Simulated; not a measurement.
**hcp Be: work function of the (0001) face by level of theory**

No measured value is used here.

```tsv
level (code)	value (eV)
LDA	5.55
PBE	5.32
PBEsol	5.39
r²SCAN	5.38
HSE06	5.58
```

Computed faces are unreconstructed. The HSE06 slab has six atomic layers and the others eight, so small differences between HSE06 and the other levels can partly come from slab thickness. HSE06: exact exchange on metals is sensitive to the k mesh and can open a false gap. HSE06: the run warned that the count of filled bands differs between k points. Values are at the level's own equilibrium cell; HSE06 at the r²SCAN cell. The program's density-functional and Hartree–Fock values are scalar-relativistic unless marked +SOC, with PAW data made under PBE.

The program is a code for electronic structure.
